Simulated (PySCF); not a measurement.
# Telling isomers of C3H5N apart by NMR

- B3LYP/pcJ-1 coupling constants
- PBE0/pcSseg-1 with gauge-including orbitals
- geometry from PBE0-D3(BJ)/def2-SVP
- run in PySCF 2.14.0 with density-fitted response routines
- a single conformation, in vacuum, rapidly exchanging positions averaged, non-relativistic

Chemical shifts δ = σref − σ; TMS for 1H, 13C, all at this level. Multiplet labels drop J under 1 Hz and among equivalent protons, and merge close values. Unscaled 3J(H,H) run several per cent high. Shifts are as computed. Against solution values, carbons near 30 ppm lie about +2 ppm off and those near 130 ppm about +5 ppm. Of 1211 compounds with measured shifts, 218 miss one by over three times the rms of a fit or turn the order of signals round; such compounds aren't used in these exercises. OH and NH positions are gas-phase values without hydrogen bonding to other molecules.

(1) Tabulate the signals of `CCC#N`, `C#CCN` and their relative energies.

(2) What is the quickest way to tell CCC#N from C#CCN?

## Answers

(1) 
| SMILES | carbon types | δC | δH | E rel. (kcal/mol) |
| --- | --- | --- | --- | --- |
| CCC#N | 1×C 1×CH2 1×CH3 | 124.9, 12.8, 12.3 | 2.05 (q, 2H), 1.21 (t, 3H) | 0.0 |
| C#CCN | 1×C 1×CH 1×CH2 | 88.5, 76.2, 34.2 | 3.32 (d, 2H), 2.10 (t, 1H), 0.41 (br s, 2H) | 42.7 |

Energies are electronic energies at PBE0/pcSseg-1 on these geometries, without zero-point or thermal terms, each for the one conformer computed, which needn't be the lowest.

(2) Both give the same number of carbon signals, but DEPT or the intensities differ. The first has a methyl carbon (CH3) at 12.8 ppm, the second a terminal alkyne carbon (CH) at 76.2 ppm. Their most deshielded carbons lie at 124.9 and 88.5 ppm. In the proton spectra the most deshielded non-exchanging signals are 2.05 (q, J = 8.7 Hz, 2H) and 3.32 (d, J = 3.6 Hz, 2H).

Wall-clock times with 9 atoms in the input: PBE0/pcSseg-1 NMR shielding (2 runs), 5 to 6.5 s each; B3LYP/pcJ-1 indirect spin-spin coupling (2 runs), 14 to 17 s each. They ran on one thread of Arm Neoverse V1 (where recorded). Each time covers all that its run computed. Some hosts were shared, so the times are rough.
